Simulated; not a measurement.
Ligand exchange: C3H6 + BH(SH)2 → C2H4S + BH(CH3)(SH)

Species: C3H6 (propene) `C=CC`, singlet; BH(SH)2, singlet; C2H4S `C=CS`, singlet; BH(CH3)(SH), singlet. The partners trade CH3 for SH: C–CH3 and B–SH bonds give way to C–SH and B–CH3.

Shapes, held fixed at every level: PBE0-D4/def2-TZVP. Flexible molecules stand in one conformer, not always the lowest. Programs: an electronic-structure code. Electronic energies: no zero-point or thermal term.

Q: Estimate ΔE of this reaction.

A: The highest level, CCSD(T)/CBS estimate, gives ΔE = +78.2 kJ/mol; the levels span +75.8 to +79.9. The column of differences is taken from that level and isn't an error. No measured value is set beside it here. The CBS estimate extrapolates MP2 from def2-TZVPP and def2-QZVPP and adds CCSD(T) − MP2 in the triple-zeta set, cores frozen. Core time is wall time times threads, on shared x86 and Arm servers, and rough.

```tsv
level	kind	ΔE (kJ/mol)	less CCSD(T)/CBS estimate	core time (sum over the molecules)
HF/def2-TZVPP	Hartree–Fock	+79.9	+1.7	–
r2SCAN-D4/def2-TZVPP	meta-GGA	+75.8	-2.4	22 s
wB97M-V/def2-TZVPP	range-separated hybrid	+76.1	-2.1	49 s
wB97X-V/def2-TZVPP	range-separated hybrid	+76.7	-1.5	36 s
CCSD(T)/def2-TZVPP	coupled cluster or CI	+79.7	+1.5	2 min
CCSD/def2-TZVPP	coupled cluster or CI	+79.7	+1.5	–
CCSD(T)/CBS estimate	coupled cluster or CI	+78.2	0.0	3.1 min
```

Cost: 19 of the runs behind this (inputs of 6 to 9 atoms) needed 1.8 to 62 s of wall time each (median 6.5 s), on 2 threads of AMD EPYC 7R13 (where recorded). Among them: r2SCAN-D4/def2-TZVPP single point (4 runs), 1.8 to 3.6 s each; PBE0-D4/def2-TZVP vibrational analysis (3 runs), 38 to 62 s each. The times give a sense of scale, and aren't a controlled comparison. Some hosts were shared with other jobs. The program was a development build.
